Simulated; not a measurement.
Reading a saddle point

A first-order saddle point of C₂H₅ClF (charge -1), closed shell, PBE0-D4/def2-TZVPD, with one imaginary mode of 685i cm⁻¹:

```
atom    x (Å)    y (Å)    z (Å)
 Cl1   2.4574  -0.5535  -0.8356
  C2   0.5203   0.0168  -0.6418
  C3  -0.0861  -0.1591   0.6451
  H4  -1.3502   0.3001   0.4754
  F5  -2.4770   0.6988   0.3638
  H6   0.1129  -0.5993  -1.4385
  H7   0.6452   1.0472  -0.9626
  H8  -0.1788  -1.2015   0.9580
  H9   0.3563   0.4505   1.4361
```

Program: an electronic-structure code. Basis: def2-TZVPPD and def2-QZVPPD. Cores are frozen in the correlated methods. Extrapolation: Hartree–Fock as exp(−7.88 √X), correlation as X^−2.97.

(1) Which contacts change along the imaginary mode, and what lies on either side? (Judge from chemistry; the calculation decides.)

(2) Which side is lower, and how far does the saddle lie above each? (An estimate is asked for; the value comes from the calculation.)

The T1 diagnostic stays at or below 0.016.

Results:

(1) By the calculation: The step is [C₂H₅Cl ([CH3][CH2][Cl]) + F]⁻ → [C₂H₄ ([CH2][CH2]) + Cl + HF]⁻, with the molecules in contact on both sides. Shortening one way: H4–F5; lengthening the same way: Cl1–C2, C3–H4.
```tsv
pair	one side (Å)	saddle (Å)	other side (Å)
H4–F5	1.63	1.20	0.95
Cl1–C2	1.85	2.03	3.17
C3–H4	1.14	1.36	2.03
```

(2) The calculation gives: The side with H4–F5 short is lower by 0.618 eV; the saddle lies 0.867 eV above it and 0.249 eV above the other (CCSD(T) at an estimated basis limit (MP2 extrapolated from triple and quadruple zeta, plus CCSD(T) − MP2 in triple zeta); electronic energies).

Labels in which every atom is bracketed show which atoms are joined, not bond orders.

For scale, one of the runs: CCSD(T)/def2-TZVPPD, 250 basis functions, launched by `dft run in.yaml --threads 4 --pin off --events-out ev --progress --plain --max-ram 9574MiB`. Time: 92 s of wall clock on 4 CPU threads of a Oxide Virtual Turin-like; the host was shared. Peak host memory: 5.4 GiB.
